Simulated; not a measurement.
Born–Oppenheimer molecular dynamics of CH5O + CHO2 (11 atoms, charge 0, multiplicity 1). It starts from a relaxed structure.

Level of theory: RKS PBE0-D4/STO-3G.

```json
{"ensemble": "NVT, Langevin thermostat", "time step": "0.25 fs", "steps asked": "150", "set temperature": "1000 K", "friction": "0.05 /fs", "seed": "430644"}
```

Frames 0.5 fs apart, positions in Å.

Velocities at 27.5 fs (Å/ps):

```
C -8.53 3.01 11.38
O -6.90 4.84 0.60
H 4.37 -11.25 -1.59
H 39.16 17.34 -40.55
H 7.87 18.00 -66.03
H -44.11 -3.45 -28.91
O 1.13 4.00 2.79
C -9.96 -1.02 -2.82
O 5.19 -6.02 4.22
H -42.91 10.21 31.88
H 14.30 -1.50 -2.43
```

```xyz
11
Properties=species:S:1:pos:R:3 time_fs=27.5 energy_less_start_eV=0.860 T=770
C -0.180 0.229 -1.733
O -0.008 -0.734 -0.619
H 0.477 -0.008 -2.685
H 0.053 1.321 -1.502
H -1.293 0.162 -1.948
H -0.844 -0.579 0.370
O 1.140 -0.009 1.421
C 0.023 0.014 2.041
O -1.150 -0.314 1.529
H 0.758 -0.458 0.118
H -0.200 0.010 3.151
11
Properties=species:S:1:pos:R:3 time_fs=28.0 energy_less_start_eV=0.864 T=848
C -0.185 0.231 -1.728
O -0.011 -0.732 -0.619
H 0.478 -0.012 -2.682
H 0.074 1.327 -1.522
H -1.288 0.173 -1.983
H -0.867 -0.581 0.356
O 1.140 -0.008 1.424
C 0.019 0.013 2.039
O -1.148 -0.317 1.532
H 0.738 -0.451 0.135
H -0.191 0.015 3.149
11
Properties=species:S:1:pos:R:3 time_fs=28.5 energy_less_start_eV=0.866 T=925
C -0.190 0.235 -1.723
O -0.013 -0.729 -0.620
H 0.475 -0.015 -2.678
H 0.095 1.330 -1.542
H -1.282 0.184 -2.021
H -0.890 -0.583 0.345
O 1.139 -0.007 1.427
C 0.016 0.011 2.037
O -1.145 -0.320 1.533
H 0.721 -0.443 0.154
H -0.175 0.025 3.144
11
Properties=species:S:1:pos:R:3 time_fs=29.0 energy_less_start_eV=0.874 T=872
C -0.194 0.240 -1.719
O -0.014 -0.726 -0.622
H 0.465 -0.020 -2.674
H 0.115 1.332 -1.560
H -1.274 0.199 -2.060
H -0.908 -0.585 0.337
O 1.137 -0.006 1.427
C 0.014 0.008 2.035
O -1.142 -0.324 1.535
H 0.702 -0.429 0.172
H -0.155 0.036 3.139
11
Properties=species:S:1:pos:R:3 time_fs=29.5 energy_less_start_eV=0.863 T=898
C -0.198 0.245 -1.714
O -0.017 -0.723 -0.623
H 0.450 -0.028 -2.666
H 0.138 1.329 -1.574
H -1.264 0.216 -2.096
H -0.922 -0.589 0.332
O 1.136 -0.006 1.428
C 0.011 0.005 2.034
O -1.139 -0.328 1.535
H 0.687 -0.416 0.188
H -0.129 0.050 3.136
11
Properties=species:S:1:pos:R:3 time_fs=30.0 energy_less_start_eV=0.847 T=917
C -0.201 0.249 -1.711
O -0.021 -0.720 -0.624
H 0.432 -0.033 -2.652
H 0.161 1.322 -1.583
H -1.258 0.233 -2.133
H -0.935 -0.592 0.329
O 1.135 -0.006 1.428
C 0.007 0.001 2.033
O -1.139 -0.332 1.532
H 0.676 -0.402 0.208
H -0.104 0.064 3.134
11
Properties=species:S:1:pos:R:3 time_fs=30.5 energy_less_start_eV=0.843 T=882
C -0.204 0.255 -1.708
O -0.025 -0.715 -0.624
H 0.412 -0.039 -2.637
H 0.180 1.312 -1.586
H -1.253 0.249 -2.164
H -0.947 -0.595 0.326
O 1.133 -0.005 1.428
C 0.003 -0.003 2.033
O -1.139 -0.335 1.530
H 0.670 -0.389 0.231
H -0.079 0.075 3.129
11
Properties=species:S:1:pos:R:3 time_fs=31.0 energy_less_start_eV=0.846 T=970
C -0.207 0.260 -1.704
O -0.028 -0.710 -0.625
H 0.390 -0.047 -2.621
H 0.194 1.300 -1.586
H -1.245 0.265 -2.193
H -0.952 -0.592 0.322
O 1.131 -0.006 1.428
C 0.000 -0.006 2.032
O -1.141 -0.339 1.529
H 0.667 -0.374 0.254
H -0.045 0.091 3.124
11
Properties=species:S:1:pos:R:3 time_fs=31.5 energy_less_start_eV=0.848 T=893
C -0.209 0.264 -1.701
O -0.029 -0.704 -0.624
H 0.370 -0.056 -2.606
H 0.209 1.286 -1.582
H -1.233 0.283 -2.217
H -0.949 -0.582 0.317
O 1.130 -0.007 1.427
C -0.003 -0.009 2.032
O -1.144 -0.344 1.527
H 0.664 -0.360 0.273
H -0.010 0.104 3.120
11
Properties=species:S:1:pos:R:3 time_fs=32.0 energy_less_start_eV=0.846 T=907
C -0.209 0.267 -1.699
O -0.031 -0.699 -0.622
H 0.350 -0.066 -2.592
H 0.222 1.272 -1.575
H -1.218 0.305 -2.232
H -0.941 -0.572 0.312
O 1.128 -0.008 1.427
C -0.007 -0.012 2.033
O -1.149 -0.349 1.525
H 0.663 -0.345 0.287
H 0.025 0.116 3.118
11
Properties=species:S:1:pos:R:3 time_fs=32.5 energy_less_start_eV=0.848 T=885
C -0.209 0.270 -1.697
O -0.033 -0.694 -0.621
H 0.329 -0.079 -2.578
H 0.234 1.258 -1.565
H -1.201 0.332 -2.244
H -0.925 -0.561 0.305
O 1.125 -0.008 1.426
C -0.012 -0.015 2.034
O -1.152 -0.355 1.522
H 0.661 -0.330 0.295
H 0.055 0.129 3.116
11
Properties=species:S:1:pos:R:3 time_fs=33.0 energy_less_start_eV=0.854 T=952
C -0.209 0.273 -1.696
O -0.036 -0.690 -0.620
H 0.308 -0.093 -2.568
H 0.248 1.250 -1.549
H -1.184 0.360 -2.252
H -0.904 -0.553 0.300
O 1.122 -0.007 1.424
C -0.016 -0.016 2.035
O -1.156 -0.361 1.518
H 0.660 -0.315 0.305
H 0.080 0.144 3.117
```

Of the whole run (38 fs, mean temperature of the second half 868 K): The mean temperature of the second half is 13 % below the set value. A run of 0.037 ps of so small a system gives no equilibrium averages. Limits of this set-up: minimal basis.

The run took 3.3 min on 1 thread of Arm Neoverse V2, with other jobs on the host, peak memory 0.082 GiB.
